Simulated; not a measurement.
Input file:

```yaml
crystal:
  periodic: [false, false, false]
  atoms:
    - {symbol: Ga, position_ang: [0.000000, 0.000000, 0.000000]}
    - {symbol: As, position_ang: [0.000000, 0.000000, 2.585100]}
basis:
  gaussian: {orbitals: "6-31G*"}
total_charge: 1
magnetization: {spin_polarized: false, initial_magnetization: 1}
correlation: {active_space: {ras: {orbitals: [3, 1, 38], electrons: 27, max_holes: 2, max_particles: 2}, fixed_orbitals: true}}
output: {forces: true}
```

```sh
$ dft run in.yaml --threads 1 --pin off --events-out ev --progress --plain --max-ram 2393MiB
```

Question: How does this run end?

Answer: Stopped by an error. The settings were drawn as a stress test.
```
642 factors; integrals over basis functions are off by at most 9.4e-4 eV
mean field evaluation 1: about -113103.7471 eV, gradient 1.8e1 eV
mean field evaluation 2: about -113103.7545 eV, gradient 1.8e1 eV
mean field evaluation 4: about -113105.4405 eV, gradient 5.3e0 eV
mean field evaluation 8: about -113105.7327 eV, gradient 5.2e-1 eV
mean field evaluation 16: about -113105.7483 eV, gradient 2.8e-6 eV
mean field evaluation 32: about -113104.6914 eV, gradient 1.2e1 eV
mean field evaluation 64: about -113105.5152 eV, gradient 5.6e-3 eV
mean field evaluation 96: about -113105.5152 eV, gradient 9.8e-5 eV
mean field evaluation 128: about -113105.5284 eV, gradient 4.1e-1 eV
mean field evaluation 160: about -113105.7440 eV, gradient 2.2e-1 eV
mean field evaluation 192: about -113105.8039 eV, gradient 2.3e0 eV
mean field evaluation 224: about -113105.7489 eV, gradient 5.6e-2 eV
mean field evaluation 256: about -113106.0004 eV, gradient 1.4e-6 eV
mean field evaluation 288: about -113105.5152 eV, gradient 3.3e-5 eV
mean field -113106.00085636 eV, -4156.5688654704 hartree, gradient 2.8e-6 eV, S^2 0.750000; 21 other end points of the search recorded, 0 dependent functions left out
reference -113106.00085636 eV, -4156.5688654704 hartree; 32, 31 occupied and 38, 39 virtual orbitals, 642 factors
Error: 1 states are sought, and the space of determinants holds 0 states of this symmetry and spin
```

Cost: the calculation behind this (2 atoms in its input) lasted 21 s of wall time on one thread of Arm Neoverse V1. The host was shared with other jobs. The program was a development build.
